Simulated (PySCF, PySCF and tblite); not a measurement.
A run on one conformer of C₄H₁₁N, numbered as in [CH3:1][C:2]([CH3:3])([CH3:4])[NH2:5], from an ensemble study. The sound level was PBE0/pcSseg-1 (IEF-PCM, chloroform) on GFN2-xTB geometries.

Input:

```
{"job": {"xc": "PBE0", "basis": "MINI", "kind": "nmr", "pop": false}, "charge": 0, "multiplicity": 1}
C     -0.238238    -1.190354    -0.807294
C     -0.081860     0.105011     0.007307
C      1.185796     0.841146    -0.431769
C     -0.000240    -0.229156     1.498335
N     -1.206208     1.017353    -0.177666
H     -0.304835    -0.966046    -1.871075
H     -1.141865    -1.720690    -0.509813
H      0.612722    -1.847855    -0.648524
H      2.066467     0.234669    -0.238413
H      1.146291     1.066123    -1.495550
H      1.272212     1.776435     0.114000
H      0.066709     0.688952     2.075056
H      0.872274    -0.842767     1.705206
H     -0.888563    -0.770902     1.816142
H     -1.295848     1.273894    -1.155006
H     -2.072414     0.573131     0.107652
```

Command: OMP_NUM_THREADS=1 python ens_run.py task.json out

Output:

```
coarse grid: 12232 points
cycle   1  E = -211.7596434562  dE =  6.261e-01  |g| = 3.615e-01  |ddm| = 5.388e+00
cycle   2  E = -211.7721296903  dE = -1.249e-02  |g| = 3.147e-01  |ddm| = 1.063e+00
cycle   3  E = -211.8027952370  dE = -3.067e-02  |g| = 1.504e-02  |ddm| = 4.961e-01
cycle   4  E = -211.8028501188  dE = -5.488e-05  |g| = 8.061e-03  |ddm| = 3.828e-02
cycle   5  E = -211.8028713765  dE = -2.126e-05  |g| = 3.610e-04  |ddm| = 1.439e-02
cycle   6  E = -211.8028714259  dE = -4.936e-08  |g| = 1.330e-04  |ddm| = 9.716e-04
final grid: 114920 points
cycle   7  E = -211.7991062203  dE = -1.412e-05  |g| = 4.573e-03  |ddm| = 2.137e-02
cycle   8  E = -211.7991087799  dE = -2.560e-06  |g| = 3.739e-03  |ddm| = 1.465e-02
cycle   9  E = -211.7991135706  dE = -4.791e-06  |g| = 6.680e-05  |ddm| = 6.523e-03
cycle  10  E = -211.7991135715  dE = -9.536e-10  |g| = 4.183e-05  |ddm| = 1.749e-04
cycle  11  E = -211.7991135721  dE = -5.554e-10  |g| = 2.882e-06  |ddm| = 7.271e-05
converged SCF energy = -211.7991135721

GIAO shielding tensors (ppm)
atom      isotropic    diamagn.    paramagn.     s11        s22        s33       span
  0 C      191.539     239.047     -47.509    176.272    183.530    214.815     38.543
  1 C      187.776     223.376     -35.600    172.758    186.610    203.960     31.202
  2 C      192.055     238.491     -46.436    179.903    182.620    213.643     33.740
  3 C      192.068     238.493     -46.425    179.901    182.652    213.651     33.749
  4 N      253.573     302.549     -48.976    209.785    271.361    279.574     69.788
  5 H       30.054      27.307       2.747     25.054     27.309     37.799     12.745
  6 H       30.056      27.305       2.751     25.056     27.311     37.801     12.745
  7 H       29.549      26.705       2.844     24.090     26.931     37.625     13.535
  8 H       29.771      26.661       3.110     24.388     27.124     37.801     13.413
  9 H       29.924      27.263       2.661     24.650     27.388     37.732     13.082
 10 H       29.187      26.621       2.567     23.752     26.054     37.756     14.004
 11 H       29.189      26.621       2.567     23.754     26.055     37.757     14.004
 12 H       29.774      26.662       3.112     24.389     27.127     37.804     13.415
 13 H       29.925      27.261       2.664     24.651     27.390     37.734     13.083
 14 H       30.835      27.266       3.569     22.543     28.554     41.408     18.865
 15 H       30.835      27.263       3.572     22.544     28.552     41.409     18.864
```

Problem. What is wrong with this calculation?

Solution. The setting at fault: minimal or split-valence basis without polarisation functions. (The solvent model also differs from the sound level's.) The run converged.

Run times: 3 timed runs behind this (inputs of 16 atoms) took 2.4 to 44 s of wall time each, on one thread of Arm Neoverse V1. For example: PBE0/MINI NMR shielding in PySCF, 2.4 s. The hosts were shared with other jobs.
